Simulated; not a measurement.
## Molecular dynamics of BFH$_{3}$N

input.yaml

```yaml
crystal:
  periodic: [false, false, false]
  atoms:
    - { symbol: B, position_ang: [0.069975, -0.021196, -0.036103] }
    - { symbol: H, position_ang: [-0.045889, -0.606218, 1.012467] }
    - { symbol: "N", position_ang: [1.273258, -0.005175, -0.737184] }
    - { symbol: H, position_ang: [2.102041, -0.477036, -0.408008] }
    - { symbol: H, position_ang: [1.38746, 0.480427, -1.617496] }
    - { symbol: F, position_ang: [-0.985045, 0.629198, -0.538676] }
basis:
  gaussian: { orbitals: def2-SVP }
hamiltonian:
  xc: r2scanh
  dispersion: d4
md:
  timestep: 0.5
  n_steps: 150
  ensemble: nvt_langevin
  temperature: 300.0
  initial_velocities: maxwell_boltzmann
  seed: 65637
  friction: 0.02
```

Run as:

```bash
$ dft run input.yaml --threads 1 --pin off --max-ram 2048MiB --backend cpu --events-out ev --progress --plain --runs-dir out
```

It starts from a relaxed structure.

Output, in part (one step line in 3, the closing report, with atoms numbered from 0):

```
md step     0: t =     0.00 fs  T =   250.0 K  F+E_penalty+E_count = -4928.26122507 eV  E_kin = 0.193890 eV  (22 SCF iters)
md step     3: t =     1.50 fs  T =   216.7 K  F+E_penalty+E_count = -4928.21284399 eV  E_kin = 0.168056 eV  (23 SCF iters)
md step     6: t =     3.00 fs  T =   151.3 K  F+E_penalty+E_count = -4928.18649470 eV  E_kin = 0.117341 eV  (24 SCF iters)
md step     9: t =     4.50 fs  T =   137.8 K  F+E_penalty+E_count = -4928.21052420 eV  E_kin = 0.106904 eV  (24 SCF iters)
md step    12: t =     6.00 fs  T =   126.8 K  F+E_penalty+E_count = -4928.17418324 eV  E_kin = 0.098353 eV  (25 SCF iters)
md step    15: t =     7.50 fs  T =   106.2 K  F+E_penalty+E_count = -4928.14575162 eV  E_kin = 0.082374 eV  (21 SCF iters)
md step    18: t =     9.00 fs  T =   164.7 K  F+E_penalty+E_count = -4928.18920583 eV  E_kin = 0.127734 eV  (23 SCF iters)
md step    21: t =    10.50 fs  T =   139.7 K  F+E_penalty+E_count = -4928.15299030 eV  E_kin = 0.108308 eV  (25 SCF iters)
md step    24: t =    12.00 fs  T =   176.2 K  F+E_penalty+E_count = -4928.14386079 eV  E_kin = 0.136622 eV  (25 SCF iters)
md step    27: t =    13.50 fs  T =   248.7 K  F+E_penalty+E_count = -4928.19789894 eV  E_kin = 0.192891 eV  (23 SCF iters)
md step    30: t =    15.00 fs  T =   169.0 K  F+E_penalty+E_count = -4928.17157244 eV  E_kin = 0.131060 eV  (24 SCF iters)
md step    33: t =    16.50 fs  T =   146.0 K  F+E_penalty+E_count = -4928.14131356 eV  E_kin = 0.113244 eV  (23 SCF iters)
md step    36: t =    18.00 fs  T =   251.1 K  F+E_penalty+E_count = -4928.19345710 eV  E_kin = 0.194714 eV  (24 SCF iters)
md step    39: t =    19.50 fs  T =   232.0 K  F+E_penalty+E_count = -4928.10426679 eV  E_kin = 0.179894 eV  (23 SCF iters)
md step    42: t =    21.00 fs  T =   196.6 K  F+E_penalty+E_count = -4928.06312856 eV  E_kin = 0.152475 eV  (23 SCF iters)
md step    45: t =    22.50 fs  T =   340.1 K  F+E_penalty+E_count = -4928.14281287 eV  E_kin = 0.263765 eV  (23 SCF iters)
md step    48: t =    24.00 fs  T =   334.3 K  F+E_penalty+E_count = -4928.15543203 eV  E_kin = 0.259291 eV  (23 SCF iters)
md step    51: t =    25.50 fs  T =   255.0 K  F+E_penalty+E_count = -4928.12211035 eV  E_kin = 0.197786 eV  (25 SCF iters)
md step    54: t =    27.00 fs  T =   324.4 K  F+E_penalty+E_count = -4928.17353781 eV  E_kin = 0.251597 eV  (23 SCF iters)
md step    57: t =    28.50 fs  T =   272.3 K  F+E_penalty+E_count = -4928.11885744 eV  E_kin = 0.211208 eV  (23 SCF iters)
md step    60: t =    30.00 fs  T =   266.2 K  F+E_penalty+E_count = -4928.13119849 eV  E_kin = 0.206415 eV  (24 SCF iters)
md step    63: t =    31.50 fs  T =   295.7 K  F+E_penalty+E_count = -4928.17002273 eV  E_kin = 0.229370 eV  (24 SCF iters)
md step    66: t =    33.00 fs  T =   260.6 K  F+E_penalty+E_count = -4928.13712750 eV  E_kin = 0.202116 eV  (24 SCF iters)
md step    69: t =    34.50 fs  T =   271.6 K  F+E_penalty+E_count = -4928.12420289 eV  E_kin = 0.210670 eV  (25 SCF iters)
md step    72: t =    36.00 fs  T =   298.8 K  F+E_penalty+E_count = -4928.18170549 eV  E_kin = 0.231762 eV  (24 SCF iters)
md step    75: t =    37.50 fs  T =   253.2 K  F+E_penalty+E_count = -4928.14739341 eV  E_kin = 0.196361 eV  (24 SCF iters)
md step    78: t =    39.00 fs  T =   196.4 K  F+E_penalty+E_count = -4928.10748272 eV  E_kin = 0.152355 eV  (25 SCF iters)
md step    81: t =    40.50 fs  T =   199.9 K  F+E_penalty+E_count = -4928.10478037 eV  E_kin = 0.155063 eV  (24 SCF iters)
md step    84: t =    42.00 fs  T =   237.2 K  F+E_penalty+E_count = -4928.10155137 eV  E_kin = 0.183954 eV  (25 SCF iters)
md step    87: t =    43.50 fs  T =   211.4 K  F+E_penalty+E_count = -4928.05146856 eV  E_kin = 0.163928 eV  (24 SCF iters)
md step    90: t =    45.00 fs  T =   305.5 K  F+E_penalty+E_count = -4928.10819926 eV  E_kin = 0.236961 eV  (24 SCF iters)
md step    93: t =    46.50 fs  T =   204.3 K  F+E_penalty+E_count = -4928.06329454 eV  E_kin = 0.158457 eV  (25 SCF iters)
md step    96: t =    48.00 fs  T =   178.4 K  F+E_penalty+E_count = -4928.03154210 eV  E_kin = 0.138344 eV  (24 SCF iters)
md step    99: t =    49.50 fs  T =   245.0 K  F+E_penalty+E_count = -4928.09703430 eV  E_kin = 0.190042 eV  (24 SCF iters)
md step   102: t =    51.00 fs  T =   286.1 K  F+E_penalty+E_count = -4928.16211097 eV  E_kin = 0.221875 eV  (25 SCF iters)
md step   105: t =    52.50 fs  T =   259.0 K  F+E_penalty+E_count = -4928.14059938 eV  E_kin = 0.200899 eV  (24 SCF iters)
md step   108: t =    54.00 fs  T =   282.7 K  F+E_penalty+E_count = -4928.13375515 eV  E_kin = 0.219247 eV  (24 SCF iters)
md step   111: t =    55.50 fs  T =   312.2 K  F+E_penalty+E_count = -4928.15976616 eV  E_kin = 0.242129 eV  (24 SCF iters)
md step   114: t =    57.00 fs  T =   295.8 K  F+E_penalty+E_count = -4928.11966486 eV  E_kin = 0.229373 eV  (25 SCF iters)
md step   117: t =    58.50 fs  T =   273.8 K  F+E_penalty+E_count = -4928.07426948 eV  E_kin = 0.212342 eV  (25 SCF iters)
md step   120: t =    60.00 fs  T =   251.9 K  F+E_penalty+E_count = -4928.10320115 eV  E_kin = 0.195341 eV  (25 SCF iters)
md step   123: t =    61.50 fs  T =   304.9 K  F+E_penalty+E_count = -4928.12845109 eV  E_kin = 0.236502 eV  (24 SCF iters)
md step   126: t =    63.00 fs  T =   292.5 K  F+E_penalty+E_count = -4928.12393520 eV  E_kin = 0.226870 eV  (25 SCF iters)
md step   129: t =    64.50 fs  T =   313.3 K  F+E_penalty+E_count = -4928.17665177 eV  E_kin = 0.243002 eV  (24 SCF iters)
md step   132: t =    66.00 fs  T =   218.8 K  F+E_penalty+E_count = -4928.14531117 eV  E_kin = 0.169683 eV  (22 SCF iters)
md step   135: t =    67.50 fs  T =   223.3 K  F+E_penalty+E_count = -4928.11399078 eV  E_kin = 0.173218 eV  (25 SCF iters)
md step   138: t =    69.00 fs  T =   285.7 K  F+E_penalty+E_count = -4928.18401418 eV  E_kin = 0.221546 eV  (24 SCF iters)
md step   141: t =    70.50 fs  T =   354.6 K  F+E_penalty+E_count = -4928.21967663 eV  E_kin = 0.275030 eV  (23 SCF iters)
md step   144: t =    72.00 fs  T =   260.1 K  F+E_penalty+E_count = -4928.13720759 eV  E_kin = 0.201726 eV  (24 SCF iters)
md step   147: t =    73.50 fs  T =   298.2 K  F+E_penalty+E_count = -4928.17032608 eV  E_kin = 0.231244 eV  (24 SCF iters)
md step   150: t =    75.00 fs  T =   293.4 K  F+E_penalty+E_count = -4928.18526021 eV  E_kin = 0.227576 eV  (22 SCF iters)
Total energy: -4928.18526726 eV, -181.1074681279 hartree
Atom 0 at     0.150019    -0.128609    -0.113932 Å, force     0.543188     0.438668    -0.091690 eV/Å
Atom 1 at    -0.205509    -1.053204     0.619995 Å, force     0.091891     0.444225    -0.504890 eV/Å
Atom 2 at     1.497156     0.037077    -0.498114 Å, force    -0.497821     1.237590    -0.568588 eV/Å
Atom 3 at     2.206929    -0.596205    -0.226590 Å, force     0.685241    -0.750914     0.373190 eV/Å
Atom 4 at     1.892908     0.850720    -1.015018 Å, force    -0.827782    -0.937528     0.548410 eV/Å
Atom 5 at    -0.719599     0.806951    -0.537731 Å, force     0.005283    -0.432041     0.243568 eV/Å
Dipole moment:     0.511441    -0.071603    -0.035855 e Å
```

The run went to its last step. The mean temperature of the second half is 14 % below the set value. A run of 0.075 ps of so small a system gives no equilibrium averages.

The same pairs are bonded in the first frame and the last. Pairs count as bonded within 1.25 times the sum of covalent radii (0.12 Å more for H–H).

Last frame:

```xyz
6
Properties=species:S:1:pos:R:3
B 0.150 -0.129 -0.114
H -0.205 -1.053 0.620
N 1.497 0.037 -0.498
H 2.207 -0.596 -0.227
H 1.893 0.851 -1.015
F -0.720 0.807 -0.538
```

Run time: 4.7 min on 1 thread of Arm Neoverse V1 (shared host), peak memory 0.11 GiB.
